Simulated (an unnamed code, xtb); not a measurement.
Species: sodium chloride, NaCl, charge 0, multiplicity 1. SMILES: [Na][Cl]

Atoms: Na1, Cl2. Bonds: Na1-Cl2.

Optimised bond lengths (Å) and angles (degrees) at several levels: GFN1-xTB with xtb; SVWN5/def2-TZVP with the unnamed code; r2SCAN/def2-TZVP with the unnamed code.

```csv
coordinate,GFN1-xTB,SVWN5/def2-TZVP,r2SCAN/def2-TZVP
Na1-Cl2,2.280,2.327,2.365
```
